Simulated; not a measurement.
Job for the program: R-B97M-V/def2-TZVPPD on CH3F (SMILES CF). Files ending in .json are basis or fitting sets from the Basis Set Exchange.

Input:
```yaml
crystal:
  periodic: [false, false, false]
  atoms:
    - {symbol: C, position_ang: [0.02265582, -0.39961888, 4.07894757]}
    - {symbol: F, position_ang: [-0.66994787, -1.13374541, 3.12012568]}
    - {symbol: H, position_ang: [0.72957432, -1.06107753, 4.58100160]}
    - {symbol: H, position_ang: [0.55202789, 0.41177952, 3.57947452]}
    - {symbol: H, position_ang: [-0.69431396, 0.00061804, 4.79663624]}
basis:
  gaussian:
    orbitals: def2-TZVPPD.json
hamiltonian:
  xc: {name: B97M-V}
scf: {lower_state_search: off}
```

Predict the final total energy.

-139.7647 hartree.
